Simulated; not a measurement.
The input, for the program:

```yaml
crystal:
  periodic: [false, false, false]
  atoms:
    - {symbol: Ga, position_ang: [0.000000, 0.000000, 0.000000]}
    - {symbol: As, position_ang: [0.000000, 0.000000, 2.703500]}
basis:
  gaussian: {orbitals: cc-pVTZ}
total_charge: 1
magnetization: {spin_polarized: false, initial_magnetization: 1}
correlation: {method: ccsdt_q, electrons: outside_noble_gas}
```

```sh
$ dft run in.yaml --threads 1 --pin off --events-out ev --progress --plain --max-ram 2393MiB
```

The program prints:

```
932 factors; integrals over basis functions are off by at most 1.8e-7 eV
mean field evaluation 1: about -113121.3768 eV, gradient 1.8e1 eV
mean field evaluation 2: about -113121.4140 eV, gradient 1.8e1 eV
mean field evaluation 4: about -113123.2115 eV, gradient 5.0e0 eV
mean field evaluation 8: about -113123.5254 eV, gradient 6.9e-1 eV
mean field evaluation 16: about -113123.5644 eV, gradient 1.6e-3 eV
mean field evaluation 32: about -113123.9147 eV, gradient 2.5e-6 eV
mean field evaluation 64: about -113123.6622 eV, gradient 2.8e0 eV
mean field evaluation 96: about -113120.9406 eV, gradient 1.7e1 eV
mean field evaluation 128: about -113122.5572 eV, gradient 1.1e1 eV
mean field evaluation 160: about -113123.9118 eV, gradient 4.6e-1 eV
...
mean field -113123.91470949 eV, -4157.2271874305 hartree, gradient 5.0e-7 eV, S^2 0.750000; 18 other end points of the search recorded, 0 dependent functions left out
...
determinant -113123.91470949 eV, -4157.2271874305 hartree, with singles and doubles -113128.09335942 eV, -4157.3807499828 hartree
determinant -113123.56440177 eV, -4157.2143138593 hartree, with singles and doubles -113127.93453593 eV, -4157.3749133274 hartree
determinant -113123.28315713 eV, -4157.2039783092 hartree, with singles and doubles -113127.69613962 eV, -4157.3661524246 hartree
determinant -113117.50524971 eV, -4156.9916441281 hartree, with singles and doubles -113122.58190114 eV, -4157.1782076268 hartree
determinant -113123.91470949 eV, -4157.2271874305 hartree, with singles and doubles -113128.02453715 eV, -4157.3782208111 hartree
determinant -113123.56440177 eV, -4157.2143138593 hartree, with singles and doubles -113127.88221992 eV, -4157.3729907494 hartree
determinant -113123.28315713 eV, -4157.2039783092 hartree, with singles and doubles -113127.65206202 eV, -4157.3645326027 hartree
unrestricted determinant -113125.35094475 eV, -4157.2799681028 hartree, S^2 1.8373
28 core orbitals not correlated: weight in the atoms' cores, before any rotation towards them, 0.999 or more for the frozen orbitals, at most 0.001 for the correlated occupied ones
reference -113123.91470949 eV, -4157.2271874305 hartree; 4, 3 occupied and 54, 55 virtual orbitals, 932 factors
second order -3.16677667 eV of doubles, -0.06821839 eV of singles
...
cycle  18  -4.36149032 eV  change    4.2e-7 eV  update   3.4e-5
cycle  19  -4.36149927 eV  change   -9.0e-6 eV  update   1.9e-5
cycle  20  -4.36149293 eV  change    6.3e-6 eV  update   1.2e-5
cycle  21  -4.36148871 eV  change    4.2e-6 eV  update   8.3e-6
cycle  22  -4.36149059 eV  change   -1.9e-6 eV  update   5.1e-6
cycle  23  -4.36149319 eV  change   -2.6e-6 eV  update   2.7e-6
cycle  24  -4.36149530 eV  change   -2.1e-6 eV  update   1.8e-6
cycle  25  -4.36149515 eV  change    1.6e-7 eV  update   1.2e-6
cycle  26  -4.36149438 eV  change    7.7e-7 eV  update   7.2e-7
cycle  27  -4.36149392 eV  change    4.6e-7 eV  update   4.4e-7
perturbative correction -0.02256323 eV, -0.0008291833 hartree
Total energy: -113128.29876664 eV, -4157.3882985588 hartree
```

Ran on 1 thread of Intel Xeon Platinum 8175M, shared host: 3 min wall, 0.58 GiB peak host memory.
